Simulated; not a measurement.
Program: an electronic-structure code.

input.yaml

```yaml
crystal:
  periodic: [false, false, false]
  atoms:
    - { symbol: C, position_ang: [-0.424847, -0.821526, -1.899945] }
    - { symbol: C, position_ang: [0.712234, -0.066088, -1.185502] }
    - { symbol: "N", position_ang: [0.570143, 0.135567, 0.256813] }
    - { symbol: C, position_ang: [0.618788, -1.096797, 1.036368] }
    - { symbol: C, position_ang: [-0.550854, 0.989047, 0.621976] }
    - { symbol: "N", position_ang: [-0.353683, 1.474483, 1.987964] }
    - { symbol: H, position_ang: [-0.56294, -1.835886, -1.488773] }
    - { symbol: H, position_ang: [-0.20017, -0.925145, -2.975724] }
    - { symbol: H, position_ang: [-1.386118, -0.286327, -1.8096] }
    - { symbol: H, position_ang: [1.665681, -0.603842, -1.347479] }
    - { symbol: H, position_ang: [0.831321, 0.932132, -1.649828] }
    - { symbol: H, position_ang: [-0.214539, -1.80553, 0.81751] }
    - { symbol: H, position_ang: [0.56545, -0.830508, 2.102888] }
    - { symbol: H, position_ang: [1.572848, -1.617491, 0.84244] }
    - { symbol: H, position_ang: [-0.606272, 1.786565, -0.1554] }
    - { symbol: H, position_ang: [-1.53522, 0.4599, 0.610227] }
    - { symbol: H, position_ang: [0.441617, 2.123558, 1.995764] }
    - { symbol: H, position_ang: [-1.180939, 1.999289, 2.291902] }
basis:
  gaussian: { orbitals: "6-31G*" }
hamiltonian:
  xc: pbe
  dispersion: d4
neb:
  order_check: false
  images: 5
  f_tol: 0.03
  max_iterations: 8
  initial_path: idpp
  final_atoms:
    - { symbol: C, position_ang: [-0.424847, -0.821526, -1.899945] }
    - { symbol: C, position_ang: [0.712234, -0.066088, -1.185502] }
    - { symbol: "N", position_ang: [0.570143, 0.135567, 0.256813] }
    - { symbol: C, position_ang: [0.618788, -1.096797, 1.036368] }
    - { symbol: C, position_ang: [-0.550854, 0.989047, 0.621976] }
    - { symbol: "N", position_ang: [-0.353683, 1.474483, 1.987964] }
    - { symbol: H, position_ang: [-0.56294, -1.835886, -1.488773] }
    - { symbol: H, position_ang: [-0.20017, -0.925145, -2.975724] }
    - { symbol: H, position_ang: [-1.386118, -0.286327, -1.8096] }
    - { symbol: H, position_ang: [1.665681, -0.603842, -1.347479] }
    - { symbol: H, position_ang: [0.831321, 0.932132, -1.649828] }
    - { symbol: H, position_ang: [-0.214539, -1.80553, 0.81751] }
    - { symbol: H, position_ang: [0.56545, -0.830508, 2.102888] }
    - { symbol: H, position_ang: [1.572848, -1.617491, 0.84244] }
    - { symbol: H, position_ang: [-0.606272, 1.786565, -0.1554] }
    - { symbol: H, position_ang: [-1.53522, 0.4599, 0.610227] }
    - { symbol: H, position_ang: [0.441617, 2.123558, 1.995764] }
    - { symbol: H, position_ang: [-1.180939, 1.999289, 2.291902] }
```

Launched with:

```bash
$ dft run input.yaml --threads 2 --pin off --max-ram 3072MiB --backend cpu --events-out ev --progress --plain --runs-dir out
```

Q: What does the program answer?

A: The program refused the input.

```
Error: invalid value for `neb.final_atoms`: is identical to crystal.atoms — the two endpoints must differ for a path to exist
```

Cost: the PBE-D4/6-31G* path search behind this (18 atoms in its input) lasted 0.04 s of wall time on 2 threads of Arm Neoverse N1. The host was shared with other jobs. The program was a development build.
